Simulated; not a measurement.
**Structure relaxation of PbCl**

Level of theory: DFT PBE, scalar-relativistic, plane waves, PAW. Cutoff 420 eV, Γ-centred k mesh, Gaussian smearing, no spin polarisation in the final step.

PbCl was placed on the nickel arsenide structure type (P6_3/mmc, No. 194), with Pb in place of Ni, Cl in place of As, at a guessed volume.

```xyz
4
Lattice="4.3896 0.0000 0.0000 -2.1948 3.8015 0.0000 0.0000 0.0000 6.2708" Properties=species:S:1:pos:R:3 pbc="T T T"
Pb    0.0000    0.0000    0.0000
Pb    0.0000    0.0000    3.1354
Cl    0.0000    2.5343    1.5677
Cl    2.1948    1.2672    4.7031
```

Cell and atoms relax at zero pressure; the relaxation can't lower the symmetry of the start. After a coarse first stage the cell is made exact in the group found at 0.06 Å.

Energies over the elements count from the elements' standard structures at the same level (Cl₂ as a molecule), with no empirical corrections.

Question: Describe the relaxed structure.

Answer: It keeps P6_3/mmc (No. 194). The result has the nickel arsenide (Pb on Ni sites) structure. Conventional cell: a = 4.904 Å, c = 6.430 Å. Pb has 2 Pb at 3.22 Å and 6 Cl at 3.26 Å; Cl has 6 Pb at 3.26 Å.

Space group P6_3/mmc (No. 194). a = 4.904 Å, b = 4.904 Å, c = 6.430 Å, α = 90.00°, β = 90.00°, γ = 120.00°
```json
{"atom": "Pb", "site": "2a", "symmetry": "-3m.", "x": "0.0000", "y": "0.0000", "z": "0.0000"}
{"atom": "Cl", "site": "2c", "symmetry": "-6m2", "x": "0.3333", "y": "0.6667", "z": "0.2500"}
```

Question: What are its volume, energy, density and gap?

Answer: The volume per atom is 33.48 Å³. The density is 6.02 g/cm³, the energy over the elements is -0.52 eV/atom and the gap on the 12×12×8 mesh is 0 eV (a metal).

The final run used a 12×12×8 mesh on its 4-atom cell and 0.10 eV smearing. The k mesh leaves about 4 meV/atom of noise in metals. Spin–orbit coupling is left out. A structure relaxed within its symmetry needn't be a true minimum.

Cost: 3 runs of about 1.5 core-minutes in all, on Arm Neoverse V2 (shared hosts).